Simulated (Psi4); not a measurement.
# U-wB97M-V/def2-TZVPP (sweep point 4) run of SF (SMILES F[S])

Aim: the vertical ionisation energy of SF at U-wB97M-V/def2-TZVPP (sweep point 4), from 2 runs. 

Program for the calculation: Psi4 1.11.

## Step 1: Starting point

SF has 2 atoms, charge 0, and is taken as a doublet. As SMILES, `F[S]`. Geometry: relaxed at GFN2-xTB.

Bond lengths: F1–S2 1.627 Å.

## Step 2: The energy at U-wB97M-V/def2-TZVPP (sweep point 4)

Contents of calc.inp:

```
memory 1.6 GB

molecule geom {
  0 2
  F      0.000000     0.000000     0.000000
  S      0.000000     0.000000     1.626530
  units angstrom
  symmetry c1
}

set {
  reference uks
  puream true
  scf_type pk
  dft_radial_points 99
  dft_spherical_points 590
  maxiter 150
}

e_tot, wfn = energy('wb97m-v/def2-TZVPP', return_wfn=True)
print_variables()
```

On the command line:

```sh
$ psi4 calc.inp calc.out -n 1
```

calc.out:

```text
[...]
  Running in c1 symmetry.
[...]
  Nuclear repulsion =   46.849131793744959
[...]
  Multiplicity = 2
[...]
  Nalpha       = 13
  Nbeta        = 12
[...]
    Number of basis functions: 73
[...]
   @UKS iter   1:  -497.95085003042692   -4.23728e-01   4.34377e-03 ADIIS/DIIS
[...]
   @UKS iter   9:  -497.97447254841904   -2.50160e-08   3.72288e-07 DIIS
[...]
   @S^2 Observed:                7.523538443E-01
[...]
    Orbital Energies [Eh]
    ---------------------
    Alpha Occupied:
       1A    -89.280326     2A    -24.945686     3A     -8.200311
       4A     -6.116036     5A     -6.112487     6A     -6.097637
       7A     -1.368006     8A     -0.848005     9A     -0.605113
      10A     -0.604341    11A     -0.591773    12A     -0.399163
      13A     -0.366529
    Alpha Virtual:
      14A      0.018563    15A      0.327412    16A      0.337546
      17A      0.343642    18A      0.396890    19A      0.397529
      20A      0.427055    21A      0.435637    22A      0.451669
      23A      0.525446    24A      0.691630    25A      0.699811
[...]
  @UKS Final Energy:  -497.97447254841904
   => Energetics <=
    Nuclear Repulsion Energy =             46.8491317937449594
    One-Electron Energy =                -781.9119686012084003
    Two-Electron Energy =                 264.4704787900275278
    DFT Exchange-Correlation Energy =     -27.4878452136447358
    Empirical Dispersion Energy =           0.0000000000000000
    VV10 Nonlocal Energy =                  0.1057306826615989
    Total Energy =                       -497.9744725484190440
[...]
 Multipole Moments:
 ------------------------------------------------------------------------------------
     Multipole            Electronic (a.u.)      Nuclear  (a.u.)        Total (a.u.)
 ------------------------------------------------------------------------------------
 L = 1.  Multiply by 2.5417464519 to convert [e a0] to [Debye]
 Dipole X            :         -0.0000000            0.0000000           -0.0000000
 Dipole Y            :         -0.0000000            0.0000000           -0.0000000
 Dipole Z            :         -0.5781820            0.9784726            0.4002906
 Magnitude           :                                                    0.4002906
[...]
```

Wall time 13 s (1 thread of Intel Xeon Platinum 8488C (Sapphire Rapids), shared host); peak memory 0.79 GiB.

## Step 3: The singlet cation at the same level

Contents of calc.dat:

```
memory 1600 mb

molecule m {
  1 1
  F      0.000000     0.000000     0.000000
  S      0.000000     0.000000     1.626530
  symmetry c1
}

set {
  basis                def2-TZVPP
  puream               true
  scf_type             pk
  dft_radial_points    99
  dft_spherical_points 590
}

E, wfn = energy("wb97m-v", return_wfn=True)
```

On the command line:

```sh
$ psi4 calc.dat calc.out -n 1
```

calc.out:

```text
[...]
  Running in c1 symmetry.
[...]
  Nuclear repulsion =   46.849131793744959
[...]
  Multiplicity = 1
[...]
  Nalpha       = 12
  Nbeta        = 12
[...]
    Number of basis functions: 73
[...]
   @RKS iter   1:  -497.49805711054194    2.90650e-02   4.51007e-03 ADIIS/DIIS
[...]
   @RKS iter   8:  -497.54387587730895   -3.18313e-08   4.73975e-07 DIIS
[...]
    Orbital Energies [Eh]
    ---------------------
    Doubly Occupied:
       1A    -89.701361     2A    -25.301686     3A     -8.611795
       4A     -6.528283     5A     -6.522031     6A     -6.505582
       7A     -1.698445     8A     -1.183840     9A     -0.934971
      10A     -0.914459    11A     -0.912258    12A     -0.701812
[...]
  @RKS Final Energy:  -497.54387587730895
   => Energetics <=
    Nuclear Repulsion Energy =             46.8491317937449594
    One-Electron Energy =                -772.6529666209002016
    Two-Electron Energy =                 255.4409904183830236
    DFT Exchange-Correlation Energy =     -27.2838108156426280
    Empirical Dispersion Energy =           0.0000000000000000
    VV10 Nonlocal Energy =                  0.1027793471059279
    Total Energy =                       -497.5438758773089489
[...]
 Multipole Moments:
 ------------------------------------------------------------------------------------
     Multipole            Electronic (a.u.)      Nuclear  (a.u.)        Total (a.u.)
 ------------------------------------------------------------------------------------
 L = 1.  Multiply by 2.5417464519 to convert [e a0] to [Debye]
 Dipole X            :          0.0000000            0.0000000            0.0000000
 Dipole Y            :         -0.0000000            0.0000000           -0.0000000
 Dipole Z            :          0.0685816            0.9784726            1.0470542
 Magnitude           :                                                    1.0470542
[...]
```

It took 10 s on 1 thread of Intel Xeon Platinum 8488C (Sapphire Rapids), shared host; peak memory 0.8 GiB.

## Step 4: Summary of results

Level: U-wB97M-V/def2-TZVPP (sweep point 4).

| quantity | value |
| --- | --- |
| doublet SF: total energy | -497.97447 Eh |
| doublet SF: dipole moment | 1.02 D |
| doublet SF: HOMO energy (highest over α and β) | -9.58 eV |
| doublet SF: LUMO energy (lowest over α and β) | -2.35 eV |
| doublet SF: ⟨S²⟩ | 0.752 |
| singlet cation: total energy | -497.54388 Eh |
| singlet cation: HOMO energy | -19.10 eV |
| singlet cation: LUMO energy | -12.55 eV |
| singlet cation: HOMO–LUMO gap | 6.54 eV |
| vertical ionisation energy (to the singlet cation) | 11.717 eV |

**Reading.** The vertical ionisation energy comes to 11.72 eV (270 kcal/mol). Only the singlet of the ionised species was computed; a triplet could lie lower.
